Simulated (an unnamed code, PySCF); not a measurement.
# Smallest direct gap on the k points sampled of zinc-blende AlAs at several levels of theory

No measured gap is used here.

```tsv
level (code)	value (eV)	cell (Å³/atom)
PBE (unnamed code)	2.05	22.68
PBE-D4 (unnamed code)	2.04	22.71
B3LYP (VWN-RPA form) (unnamed code)	3.28	22.68
Hartree–Fock (unnamed code)	9.07	22.68
G0W0@Hartree–Fock (PySCF)	___	22.68
```

What belongs in the gaps?


- G0W0@Hartree–Fock (PySCF), value (eV): 4.72 ± 0.09

At these levels the smallest gap is indirect and lower: PBE 1.45, PBE-D4 1.45, B3LYP (VWN-RPA form) 2.74, Hartree–Fock 7.36, G0W0@Hartree–Fock 3.61 eV. Computed values are for a static lattice. Levels without +SOC have no spin–orbit coupling; where heavier elements are present it shifts gaps, mostly down, and can invert bands.  A ± on a computed value is a rough bar: the spread of its extrapolation, a floor set from checks against published values, or a statistical error. Values are at the measured cell; PBE-D4 at the level's own relaxed cell. Cutoffs and k meshes differ between the levels. The unnamed code's density-functional and Hartree–Fock values are scalar-relativistic unless marked +SOC, with PAW data made under PBE.

The unnamed code is a first-principles code.
